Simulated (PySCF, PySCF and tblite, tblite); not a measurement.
# C₅H₈O: conformers and averaged spectra

Which conformers does C₅H₈O (`C#CCCOC`) populate, and what do their averaged NMR parameters look like?

Computed with tblite 0.8.0 (tight binding) and PySCF 2.14.0 (DFT, with response routines of our own); each step states its level. Atoms count from 0 throughout.

## Step 1: The starting structure

14 atoms, charge 0, multiplicity 1; geometry from: MMFF94s geometry.

Bonds of the start (Å): C0–C1 1.22, C0–H6 1.06, C1–C2 1.45, C2–C3 1.52, C2–H7 1.10, C2–H8 1.10, C3–H10 1.10, C3–H9 1.11, C3–O4 1.42, C5–H11 1.09, C5–H12 1.09, C5–H13 1.09, O4–C5 1.42.

## Step 2: GFN2-xTB relaxation, conformer 1

Job settings and geometry (Å):

```
{"job": {"xc": "GFN2-xTB", "basis": "xTB", "kind": "relax"}, "charge": 0, "multiplicity": 1}
C      3.222200    -0.050800     0.591100
C      2.122500     0.109500     0.093500
C      0.808900     0.292900    -0.494800
C     -0.191200    -0.758000    -0.029400
O     -1.457500    -0.643700    -0.666500
C     -2.294200     0.352200    -0.096000
H      4.179800    -0.180000     1.019300
H      0.877000     0.267200    -1.587500
H      0.432900     1.294200    -0.252500
H     -0.321800    -0.743400     1.073200
H      0.192200    -1.762500    -0.273900
H     -3.249600     0.345200    -0.621100
H     -1.849700     1.347400    -0.186500
H     -2.472200     0.129300     0.958700
```

Command:

```console
> OMP_NUM_THREADS=1 python ens_run.py task.json out
```

One launch serves the whole session.

Log:

```text
step      E/eV     max force
  0    -510.54283    2.019
  1    -510.46909    5.548
  2    -510.57925    0.287
  3    -510.58390    0.232
  4    -510.59698    0.233
  5    -510.59889    0.153
  6    -510.59990    0.057
  7    -510.60016    0.052
  8    -510.60059    0.058
  9    -510.60080    0.042
 10    -510.60098    0.031
 11    -510.60098    0.031
 12    -510.60105    0.027
 13    -510.60124    0.092
 14    -510.60121    0.166
 15    -510.60137    0.027
 16    -510.60145    0.027
 17    -510.60170    0.102
 18    -510.60189    0.104
 19    -510.60206    0.051
 20    -510.60220    0.029
 21    -510.60233    0.067
 22    -510.60243    0.060
 23    -510.60251    0.023
 24    -510.60258    0.028
 25    -510.60267    0.059
 26    -510.60276    0.058
 27    -510.60283    0.026
 28    -510.60290    0.024
 29    -510.60302    0.074
 30    -510.60320    0.122
 31    -510.60345    0.130
 32    -510.60368    0.077
 33    -510.60385    0.032
 34    -510.60395    0.055
 35    -510.60403    0.057
 36    -510.60409    0.029
 37    -510.60413    0.015
 38    -510.60417    0.044
 39    -510.60424    0.065
 40    -510.60433    0.059
 41    -510.60443    0.028
 42    -510.60453    0.033
 43    -510.60465    0.068
 44    -510.60478    0.072
 45    -510.60489    0.043
 46    -510.60501    0.028
 47    -510.60515    0.062
 48    -510.60530    0.088
 49    -510.60543    0.067
 50    -510.60551    0.026
 51    -510.60557    0.029
 52    -510.60562    0.051
 53    -510.60566    0.052
 54    -510.60569    0.023
 55    -510.60571    0.011
 56    -510.60572    0.026
 57    -510.60574    0.031
 58    -510.60575    0.019
 59    -510.60576    0.009
 60    -510.60578    0.024
 61    -510.60580    0.051
 62    -510.60585    0.076
 63    -510.60593    0.080
 64    -510.60600    0.052
 65    -510.60604    0.019
 66    -510.60607    0.030
 67    -510.60611    0.057
 68    -510.60617    0.070
 69    -510.60622    0.050
 70    -510.60626    0.013
 71    -510.60627    0.011
 72    -510.60628    0.021
 73    -510.60629    0.020
 74    -510.60630    0.010
 75    -510.60630    0.005
 76    -510.60630    0.010
 77    -510.60631    0.016
 78    -510.60631    0.018
 79    -510.60632    0.009
 80    -510.60632    0.005
 81    -510.60632    0.013
 82    -510.60632    0.010
 83    -510.60633    0.008
 84    -510.60633    0.004
 85    -510.60633    0.005
 86    -510.60634    0.011
 87    -510.60635    0.012
 88    -510.60635    0.010
 89    -510.60636    0.007
 90    -510.60636    0.007
 91    -510.60637    0.010
 92    -510.60638    0.013
 93    -510.60639    0.013
 94    -510.60641    0.009
 95    -510.60642    0.009
 96    -510.60643    0.011
 97    -510.60645    0.018
 98    -510.60648    0.019
 99    -510.60649    0.011
100    -510.60651    0.007
101    -510.60651    0.006
102    -510.60652    0.007
103    -510.60652    0.004
104    -510.60652    0.001
```

Gain 0.064 eV; displacement 0.12 Å root mean square.

GFN2-xTB relaxation, conformer 2:

Job settings and geometry (Å):

```
{"job": {"xc": "GFN2-xTB", "basis": "xTB", "kind": "relax"}, "charge": 0, "multiplicity": 1}
C     -0.833400     0.251700    -2.489100
C     -1.002500    -0.124700    -1.370600
C     -1.191000    -0.608600     0.022900
C      0.116300    -0.958400     0.702500
O      0.694200     0.125200     1.439000
C      1.304900     1.098100     0.594700
H     -0.707300     0.598600    -3.493000
H     -1.824800    -1.496000    -0.021200
H     -1.734300     0.150100     0.599300
H      0.849000    -1.402300     0.028700
H     -0.101600    -1.728900     1.467800
H      1.998100     0.627600    -0.107600
H      1.872300     1.783900     1.244900
H      0.559400     1.683400     0.063900
```

Log:

```text
step      E/eV     max force
  0    -510.52063    1.566
  1    -510.52655    3.698
  2    -510.58145    0.657
  3    -510.59208    0.212
  4    -510.59619    0.188
  5    -510.60386    0.193
  6    -510.60535    0.115
  7    -510.60646    0.072
  8    -510.60681    0.051
  9    -510.60714    0.037
 10    -510.60714    0.037
 11    -510.60724    0.065
 12    -510.60740    0.082
 13    -510.60753    0.041
 14    -510.60775    0.071
 15    -510.60798    0.088
 16    -510.60823    0.065
 17    -510.60850    0.056
 18    -510.60883    0.079
 19    -510.60925    0.117
 20    -510.60975    0.108
 21    -510.61023    0.060
 22    -510.61058    0.043
 23    -510.61083    0.062
 24    -510.61108    0.066
 25    -510.61136    0.053
 26    -510.61163    0.041
 27    -510.61179    0.029
 28    -510.61190    0.026
 29    -510.61199    0.026
 30    -510.61211    0.028
 31    -510.61222    0.028
 32    -510.61231    0.024
 33    -510.61240    0.027
 34    -510.61252    0.032
 35    -510.61265    0.028
 36    -510.61275    0.027
 37    -510.61279    0.018
 38    -510.61282    0.014
 39    -510.61285    0.015
 40    -510.61288    0.013
 41    -510.61290    0.012
 42    -510.61292    0.014
 43    -510.61295    0.018
 44    -510.61299    0.019
 45    -510.61303    0.017
 46    -510.61308    0.020
 47    -510.61316    0.025
 48    -510.61328    0.035
 49    -510.61341    0.037
 50    -510.61350    0.028
 51    -510.61356    0.021
 52    -510.61362    0.023
 53    -510.61369    0.025
 54    -510.61374    0.016
 55    -510.61376    0.010
 56    -510.61378    0.009
 57    -510.61379    0.012
 58    -510.61381    0.013
 59    -510.61382    0.009
 60    -510.61382    0.008
 61    -510.61384    0.013
 62    -510.61386    0.020
 63    -510.61389    0.021
 64    -510.61391    0.012
 65    -510.61393    0.011
 66    -510.61394    0.011
 67    -510.61395    0.014
 68    -510.61396    0.012
 69    -510.61397    0.006
 70    -510.61398    0.005
 71    -510.61398    0.007
 72    -510.61398    0.006
 73    -510.61398    0.005
 74    -510.61399    0.003
```

Relaxing gained 0.093 eV and moved the atoms by 0.09 Å on average (rms).

**GFN2-xTB relaxation, conformer 3**

Job settings and geometry (Å):

```
{"job": {"xc": "GFN2-xTB", "basis": "xTB", "kind": "relax"}, "charge": 0, "multiplicity": 1}
C      3.278800     0.423000    -0.452000
C      2.272300    -0.091500    -0.032200
C      1.074500    -0.743500     0.507600
C     -0.176900     0.118500     0.246200
O     -1.317500    -0.568200     0.795300
C     -2.514400     0.179000     0.582900
H      4.154600     0.888800    -0.833900
H      1.178400    -0.919500     1.584100
H      0.935900    -1.729500     0.045500
H     -0.321900     0.270500    -0.816700
H     -0.075000     1.086500     0.740500
H     -2.697800     0.321300    -0.481600
H     -2.451600     1.148800     1.102300
H     -3.339900    -0.384600     1.008300
```

Log:

```text
step      E/eV     max force
  0    -510.55156    1.220
  1    -510.58109    1.156
  2    -510.57297    2.025
  3    -510.59436    0.303
  4    -510.59877    0.250
  5    -510.60662    0.320
  6    -510.60817    0.139
  7    -510.60918    0.083
  8    -510.60987    0.115
  9    -510.61048    0.091
 10    -510.61092    0.072
 11    -510.61137    0.073
 12    -510.61183    0.111
 13    -510.61223    0.095
 14    -510.61250    0.055
 15    -510.61270    0.047
 16    -510.61290    0.060
 17    -510.61307    0.050
 18    -510.61318    0.020
 19    -510.61318    0.020
 20    -510.61320    0.043
 21    -510.61323    0.021
 22    -510.61325    0.011
 23    -510.61326    0.014
 24    -510.61328    0.013
 25    -510.61329    0.010
 26    -510.61329    0.007
 27    -510.61330    0.008
 28    -510.61331    0.007
 29    -510.61331    0.004
 30    -510.61331    0.004
```

Gain 0.062 eV; displacement 0.04 Å root mean square.

## Step 3: GFN2-xTB relaxation, conformer 4

Job settings and geometry (Å):

```
{"job": {"xc": "GFN2-xTB", "basis": "xTB", "kind": "relax"}, "charge": 0, "multiplicity": 1}
C      2.767700     1.263200    -0.046100
C      2.035300     0.314500     0.052000
C      1.171800    -0.869700     0.200200
C     -0.202400    -0.628600    -0.460300
O     -0.998100     0.210000     0.389100
C     -2.265100     0.490100    -0.209100
H      3.393400     2.121200    -0.138400
H      1.044200    -1.100700     1.263300
H      1.653000    -1.725600    -0.284000
H     -0.720200    -1.600000    -0.549100
H     -0.096400    -0.189000    -1.448200
H     -2.827900     1.128400     0.478300
H     -2.828000    -0.433100    -0.353000
H     -2.127800     1.018900    -1.158400
```

Log:

```text
step      E/eV     max force
  0    -510.50722    1.196
  1    -510.54450    0.390
  2    -510.55361    0.387
  3    -510.55506    1.154
  4    -510.56288    0.195
  5    -510.56497    0.180
  6    -510.56713    0.096
  7    -510.56807    0.101
  8    -510.56896    0.080
  9    -510.56934    0.049
 10    -510.56965    0.057
 11    -510.56998    0.057
 12    -510.57043    0.067
 13    -510.57090    0.065
 14    -510.57128    0.060
 15    -510.57156    0.052
 16    -510.57182    0.046
 17    -510.57210    0.054
 18    -510.57236    0.058
 19    -510.57254    0.035
 20    -510.57254    0.035
 21    -510.57260    0.023
 22    -510.57273    0.028
 23    -510.57276    0.086
 24    -510.57285    0.028
 25    -510.57295    0.037
 26    -510.57302    0.038
 27    -510.57307    0.025
 28    -510.57313    0.021
 29    -510.57319    0.028
 30    -510.57322    0.020
 31    -510.57325    0.014
 32    -510.57328    0.017
 33    -510.57332    0.027
 34    -510.57337    0.027
 35    -510.57341    0.022
 36    -510.57345    0.024
 37    -510.57350    0.022
 38    -510.57355    0.027
 39    -510.57360    0.020
 40    -510.57364    0.016
 41    -510.57366    0.013
 42    -510.57369    0.018
 43    -510.57371    0.014
 44    -510.57372    0.008
 45    -510.57373    0.009
 46    -510.57374    0.015
 47    -510.57376    0.021
 48    -510.57378    0.019
 49    -510.57381    0.013
 50    -510.57382    0.011
 51    -510.57384    0.015
 52    -510.57386    0.019
 53    -510.57388    0.017
 54    -510.57391    0.015
 55    -510.57393    0.014
 56    -510.57396    0.014
 57    -510.57398    0.016
 58    -510.57401    0.015
 59    -510.57404    0.015
 60    -510.57407    0.016
 61    -510.57410    0.018
 62    -510.57413    0.019
 63    -510.57415    0.015
 64    -510.57418    0.015
 65    -510.57421    0.022
 66    -510.57425    0.024
 67    -510.57428    0.017
 68    -510.57430    0.007
 69    -510.57431    0.006
 70    -510.57431    0.007
 71    -510.57432    0.007
 72    -510.57432    0.005
 73    -510.57433    0.006
 74    -510.57433    0.008
 75    -510.57434    0.010
 76    -510.57435    0.008
 77    -510.57435    0.006
 78    -510.57436    0.006
 79    -510.57436    0.009
 80    -510.57437    0.010
 81    -510.57438    0.008
 82    -510.57438    0.003
```

The energy fell by 0.067 eV, and the atoms moved 0.07 Å (root mean square).

**GFN2-xTB relaxation, conformer 5**

Job settings and geometry (Å):

```
{"job": {"xc": "GFN2-xTB", "basis": "xTB", "kind": "relax"}, "charge": 0, "multiplicity": 1}
C      2.935300     0.128400     0.742400
C      1.897800     0.037400     0.113900
C      0.657800    -0.087800    -0.635900
C     -0.391900    -0.931300     0.082200
O     -0.880600    -0.341800     1.301800
C     -1.815200     0.708700     1.069000
H      3.831600     0.221300     1.296600
H      0.873300    -0.543200    -1.604000
H      0.261800     0.913900    -0.841500
H      0.048100    -1.902000     0.377400
H     -1.238200    -1.161300    -0.575200
H     -1.334500     1.560100     0.588200
H     -2.195600     1.040400     2.052500
H     -2.650300     0.356700     0.468500
```

Log:

```text
step      E/eV     max force
  0    -510.48915    1.940
  1    -510.44066    5.220
  2    -510.53983    0.424
  3    -510.54539    0.262
  4    -510.55246    0.220
  5    -510.55796    0.228
  6    -510.55997    0.091
  7    -510.56075    0.074
  8    -510.56112    0.052
  9    -510.56135    0.041
 10    -510.56148    0.029
 11    -510.56148    0.029
 12    -510.56154    0.026
 13    -510.56159    0.147
 14    -510.56174    0.040
 15    -510.56180    0.036
 16    -510.56205    0.038
 17    -510.56223    0.051
 18    -510.56240    0.047
 19    -510.56251    0.036
 20    -510.56262    0.029
 21    -510.56272    0.031
 22    -510.56281    0.029
 23    -510.56289    0.017
 24    -510.56293    0.017
 25    -510.56298    0.021
 26    -510.56305    0.024
 27    -510.56315    0.032
 28    -510.56328    0.032
 29    -510.56340    0.028
 30    -510.56350    0.025
 31    -510.56358    0.024
 32    -510.56367    0.023
 33    -510.56377    0.026
 34    -510.56387    0.026
 35    -510.56394    0.021
 36    -510.56400    0.019
 37    -510.56405    0.022
 38    -510.56411    0.024
 39    -510.56418    0.023
 40    -510.56427    0.024
 41    -510.56435    0.021
 42    -510.56445    0.025
 43    -510.56459    0.035
 44    -510.56480    0.046
 45    -510.56508    0.054
 46    -510.56542    0.060
 47    -510.56578    0.061
 48    -510.56613    0.051
 49    -510.56644    0.047
 50    -510.56669    0.039
 51    -510.56694    0.049
 52    -510.56725    0.057
 53    -510.56763    0.053
 54    -510.56806    0.047
 55    -510.56844    0.073
 56    -510.56866    0.080
 57    -510.56909    0.069
 58    -510.56943    0.035
 59    -510.56968    0.025
 60    -510.56984    0.028
 61    -510.56993    0.027
 62    -510.57002    0.026
 63    -510.57013    0.021
 64    -510.57023    0.017
 65    -510.57027    0.015
 66    -510.57030    0.012
 67    -510.57033    0.009
 68    -510.57035    0.013
 69    -510.57036    0.011
 70    -510.57037    0.007
 71    -510.57037    0.006
 72    -510.57038    0.006
 73    -510.57038    0.006
 74    -510.57039    0.005
 75    -510.57039    0.004
 76    -510.57039    0.005
 77    -510.57039    0.010
 78    -510.57040    0.015
 79    -510.57040    0.004
```

Relaxing gained 0.081 eV and moved the atoms by 0.23 Å on average (rms).

## Step 4: DFT optimisation, start 1: PBE0-D3(BJ)/def2-SVP

Job settings and geometry (Å):

```
{"job": {"kind": "geom", "xc": "PBE0", "basis": "def2-SVP", "d3": "d3bj", "grid": 1, "maxiter": 40}, "charge": 0, "multiplicity": 1}
C      3.190946    -0.094380     0.561468
C      2.105438     0.111000     0.102186
C      0.783101     0.346516    -0.436216
C     -0.184800    -0.770283    -0.006342
O     -1.449185    -0.688345    -0.618909
C     -2.270768     0.345264    -0.137741
H      4.148110    -0.266486     0.953850
H      0.832309     0.372372    -1.528364
H      0.423529     1.316424    -0.081111
H     -0.287505    -0.765420     1.089838
H      0.220542    -1.737923    -0.314559
H     -3.251080     0.189439    -0.584490
H     -1.902492     1.336115    -0.427288
H     -2.358822     0.305233     0.955213
```

Log:

```text
step      E/eV     max force
  0     -7346.10934   1.2872
  1     -7346.16083   0.2096
  2     -7346.15977   0.1277
  3     -7346.16257   0.0283
  4     -7346.16308   0.0643
  5     -7346.16334   0.0600
  6     -7346.16347   0.0154
```

Run time: 25 s. Hardware: 1 thread of Intel Xeon 6975P-C, shared host; peak memory 0.5 GiB.

Relaxing gained 0.054 eV and moved the atoms by 0.09 Å on average (rms).

## Step 5: DFT optimisation, start 2: PBE0-D3(BJ)/def2-SVP

Job settings and geometry (Å):

```
{"job": {"kind": "geom", "xc": "PBE0", "basis": "def2-SVP", "d3": "d3bj", "grid": 1, "maxiter": 40}, "charge": 0, "multiplicity": 1}
C     -0.794770     0.325606    -2.415591
C     -0.992178    -0.095407    -1.312638
C     -1.207284    -0.630513     0.015625
C      0.108433    -0.961218     0.749312
O      0.700795     0.138321     1.394717
C      1.294227     1.077329     0.531995
H     -0.632145     0.705885    -3.379328
H     -1.798059    -1.546371    -0.070878
H     -1.770891     0.089804     0.615090
H      0.817720    -1.421785     0.044497
H     -0.102977    -1.671183     1.553713
H      2.022273     0.596635    -0.132820
H      1.804307     1.796934     1.169958
H      0.549872     1.595489    -0.081147
```

Log:

```text
step      E/eV     max force
  0     -7346.08113   1.2072
  1     -7346.13940   0.2403
  2     -7346.14008   0.0880
  3     -7346.14204   0.0333
  4     -7346.14228   0.0734
  5     -7346.14250   0.0255
  6     -7346.14252   0.0251
  7     -7346.14251   0.0141
```

Wall time 30 s (1 thread of Intel Xeon 6975P-C, shared host); peak memory 0.52 GiB.

Gain 0.061 eV; displacement 0.11 Å root mean square.

(Continued in part 2 of 4.)
